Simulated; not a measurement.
**singlet CH5Si+ at 6 levels**

Aim: a comparison of 6 runs (BHLYP/STO-3G, CAM-B3LYP/STO-3G, HSE06/STO-3G, PBE0/STO-3G, r2SCAN/STO-3G, CCSD/STO-3G) of singlet CH5Si+. 

The calculation is run with an electronic-structure code.

52 further runs of the same task are left out: 52 set aside as unsound or not needed.

### Step 1. The system as given

CH5Si+: 7 atoms, total charge +1, spin state singlet. As SMILES of the parent species, `C[SiH2]`. The coordinates come from a PBE0-D4/def2-TZVP relaxation. That shape belongs to the parent species and isn't relaxed for this state.

Bond lengths: C1–Si2 1.875 Å, C1–H3 1.094 Å, C1–H4 1.092 Å, C1–H5 1.092 Å, Si2–H6 1.491 Å, Si2–H7 1.490 Å. Angles: C1–Si2–H6 111.8°, C1–Si2–H7 111.8°, Si2–C1–H3 110.5°, Si2–C1–H4 110.8°, Si2–C1–H5 110.8°, H6–Si2–H7 109.5°, H3–C1–H4 108.1°, H3–C1–H5 108.2°, H4–C1–H5 108.3°.

### Step 2. A single-point energy at BHLYP/STO-3G (run 1)

File in.yaml:

```yaml
crystal:
  periodic: [false, false, false]
  atoms:
    - symbol: C
      position_ang: [-0.122600, -0.803200, 0.095200]
    - symbol: Si
      position_ang: [0.176200, 1.034800, 0.314000]
    - symbol: H
      position_ang: [-0.204800, -1.054900, -0.966600]
    - symbol: H
      position_ang: [0.699200, -1.383300, 0.519500]
    - symbol: H
      position_ang: [-1.047100, -1.107700, 0.589500]
    - symbol: H
      position_ang: [-0.951500, 1.846400, -0.225700]
    - symbol: H
      position_ang: [1.450600, 1.468000, -0.326000]
basis:
  gaussian:
    orbitals: STO-3G
total_charge: 1
hamiltonian:
  xc: {name: BHLYP}
accuracy: high
```

Started as:

```bash
dft run in.yaml --threads 1 --pin off --max-ram 2610MiB --events-out events.jsonl --progress --plain --runs-dir runs
```

Output:

```text
Warning: RAYON_NUM_THREADS=1 ignored (pool sized by the plan → 1); use --threads N
Functional definition: BHLYP
  name "BHLYP"
  parameter a = 0.5
  exchange = (1 - a)*b88_x + a*exact_x
  correlation = lyp_c
334 factors; integrals over basis functions are off by at most 7.8e-9 eV
mean field evaluation 1: about -8881.5672 eV, gradient 2.3e1 eV
mean field evaluation 2: about -8882.6744 eV, gradient 1.6e1 eV
mean field evaluation 4: about -8883.5394 eV, gradient 2.4e-1 eV
mean field evaluation 8: about -8883.5137 eV, gradient 1.7e-3 eV
mean field evaluation 16: about -8883.5137 eV, gradient 1.3e-8 eV
mean field -8883.51370414 eV, -326.4631071653 hartree, gradient 1.2e-8 eV, S^2 0.000000; 0 other end points of the search recorded, 0 dependent functions left out
reference -8883.51372451 eV, -326.4631079140 hartree; 12, 12 occupied and 7, 7 virtual orbitals, 334 factors
Total energy: -8883.51372451 eV, -326.4631079140 hartree
```

Wall time 1.3 s (1 thread of Arm Neoverse V1, shared host); peak memory 0.097 GiB.

### Step 3. The energy at CAM-B3LYP/STO-3G (run 2)

File run.yaml:

```yaml
crystal:
  periodic: [false, false, false]
  atoms:
    - {symbol: C, position_ang: [-0.122600, -0.803200, 0.095200]}
    - {symbol: Si, position_ang: [0.176200, 1.034800, 0.314000]}
    - {symbol: H, position_ang: [-0.204800, -1.054900, -0.966600]}
    - {symbol: H, position_ang: [0.699200, -1.383300, 0.519500]}
    - {symbol: H, position_ang: [-1.047100, -1.107700, 0.589500]}
    - {symbol: H, position_ang: [-0.951500, 1.846400, -0.225700]}
    - {symbol: H, position_ang: [1.450600, 1.468000, -0.326000]}
basis:
  gaussian:
    orbitals: STO-3G
total_charge: 1
hamiltonian:
  xc: {name: CAM-B3LYP}
accuracy: high
```

Started as:

```bash
dft run run.yaml --threads 1 --pin off --max-ram 2610MiB --events-out events.jsonl --progress --plain --runs-dir runs
```

Output:

```text
Warning: RAYON_NUM_THREADS=1 ignored (pool sized by the plan → 1); use --threads N
Functional definition: CAM-B3LYP
  name "CAM-B3LYP"
  parameter alpha = 0.19
  parameter beta = 0.46
  parameter omega = 0.33/bohr
  parameter ac = 0.81
  exchange = (1 - alpha - beta)*b88_x + beta*b88_x_sr(omega) + alpha*exact_x + beta*exact_x_lr(omega)
  correlation = (1 - ac)*vwn5_c + ac*lyp_c
334 factors; integrals over basis functions are off by at most 7.8e-9 eV
169 factors; integrals over basis functions are off by at most 8.8e-10 eV
mean field evaluation 1: about -8880.5926 eV, gradient 2.4e1 eV
mean field evaluation 2: about -8881.6893 eV, gradient 1.8e1 eV
mean field evaluation 4: about -8882.7488 eV, gradient 2.7e-1 eV
mean field evaluation 8: about -8882.6910 eV, gradient 2.9e-3 eV
mean field evaluation 16: about -8882.6910 eV, gradient 4.3e-8 eV
mean field -8882.69099818 eV, -326.4328732787 hartree, gradient 4.3e-8 eV, S^2 0.000000; 0 other end points of the search recorded, 0 dependent functions left out
reference -8882.69101267 eV, -326.4328738114 hartree; 12, 12 occupied and 7, 7 virtual orbitals, 334 factors
Total energy: -8882.69101267 eV, -326.4328738114 hartree
```

Wall time 1.4 s (1 thread of Arm Neoverse V1, shared host); peak memory 0.099 GiB.

Runs 3 to 5 aren't shown in full; the table further down has their settings and results.

### Step 4. The energy at CCSD/STO-3G (run 6)

Changes to in.yaml since step 2:

```diff
@@ -18,7 +18,6 @@
 basis:
-  gaussian:
-    orbitals: STO-3G
+  gaussian: {orbitals: STO-3G}
 total_charge: 1
-hamiltonian:
-  xc: {name: BHLYP}
+correlation: {method: ccsd, frozen_orbitals: {C: 1, H: 0, Si: 5}}
 accuracy: high
+scf: {omitted_lower_state_checks: [cluster_reference, increment]}
```

Started as:

```bash
dft run in.yaml --threads 1 --pin off --max-ram 2610MiB --events-out events.jsonl --progress --plain --runs-dir runs
```

Output:

```text
Warning: RAYON_NUM_THREADS=1 ignored (pool sized by the plan → 1); use --threads N
Functional definition: HF
  name "HF"
  exchange = exact_x
  correlation = 0
these checks for a lower state are left out or cut short: cluster_reference, increment
334 factors; integrals over basis functions are off by at most 7.8e-9 eV
mean field evaluation 1: about -8860.5437 eV, gradient 1.7e1 eV
mean field evaluation 2: about -8860.5728 eV, gradient 1.7e1 eV
mean field evaluation 4: about -8861.7340 eV, gradient 1.0e0 eV
mean field evaluation 8: about -8861.7407 eV, gradient 2.5e-6 eV
mean field -8861.74073086 eV, -325.6629651556 hartree, gradient 7.0e-8 eV, S^2 0.000000; 0 other end points of the search recorded, 0 dependent functions left out
6 core orbitals not correlated: weight in the atoms' cores, before any rotation towards them, 1.000 or more for the frozen orbitals, at most 0.000 for the correlated occupied ones
reference -8861.74073086 eV, -325.6629651556 hartree; 6, 6 occupied and 7, 7 virtual orbitals, 334 factors
second order -2.53662588 eV of doubles, -0.00000000 eV of singles
cycle   1  -3.16508221 eV  change   -6.3e-1 eV  update   6.5e-2
cycle   2  -3.49006897 eV  change   -3.2e-1 eV  update   2.5e-2
cycle   3  -3.50619797 eV  change   -1.6e-2 eV  update   4.7e-3
cycle   4  -3.50684555 eV  change   -6.5e-4 eV  update   1.7e-3
cycle   5  -3.50675590 eV  change    9.0e-5 eV  update   4.5e-4
cycle   6  -3.50661508 eV  change    1.4e-4 eV  update   1.2e-4
cycle   7  -3.50656101 eV  change    5.4e-5 eV  update   5.0e-5
cycle   8  -3.50657701 eV  change   -1.6e-5 eV  update   1.4e-5
cycle   9  -3.50657192 eV  change    5.1e-6 eV  update   5.1e-6
cycle  10  -3.50657124 eV  change    6.8e-7 eV  update   2.6e-6
cycle  11  -3.50657159 eV  change   -3.5e-7 eV  update   1.1e-6
cycle  12  -3.50657237 eV  change   -7.8e-7 eV  update   3.7e-7
cycle  13  -3.50657223 eV  change    1.4e-7 eV  update   1.2e-7
cycle  14  -3.50657206 eV  change    1.7e-7 eV  update   3.9e-8
cycle  15  -3.50657205 eV  change    4.8e-9 eV  update   1.8e-8
cycle  16  -3.50657173 eV  change    3.2e-7 eV  update   1.0e-7
cycle  17  -3.50657162 eV  change    1.2e-7 eV  update   3.5e-8
cycle  18  -3.50657160 eV  change    1.4e-8 eV  update   6.8e-9
cycle  19  -3.50657160 eV  change   9.1e-10 eV  update   2.2e-9
cycle  20  -3.50657160 eV  change   2.6e-10 eV  update  6.9e-10
Total energy: -8865.24730246 eV, -325.7918292851 hartree
Checks for a lower state left out: cluster_reference, increment
```

It took 0.16 s on 1 thread of Arm Neoverse V1, shared host.

### Step 5. The series

| run | level | frozen core orbitals | energy (Eh) | wall time |
| --- | --- | --- | --- | --- |
| 1 | BHLYP/STO-3G | – | -326.463108 | 1.3 s |
| 2 | CAM-B3LYP/STO-3G | – | -326.432874 | 1.4 s |
| 3 | HSE06/STO-3G | – | -326.307158 | 1.5 s |
| 4 | PBE0/STO-3G | – | -326.316367 | 1.2 s |
| 5 | r2SCAN/STO-3G | – | -326.433242 | 2.6 s |
| 6 | CCSD/STO-3G | 6 | -325.791829 | 0.16 s |

### Step 6. Outcome

| quantity | value |
| --- | --- |
| run 6: total energy | -325.79183 Eh |
| run 6: correlation energy (6 core orbitals frozen) | -128.9 mEh |
| run 6: T1 diagnostic | 0.008 |

Totals of different functionals can't be ranked against each other. In runs 1, 2, 3, 4, 5, 6 the basis is minimal, so the values are rough. All runs together took 8.2 s, the longest 2.6 s.
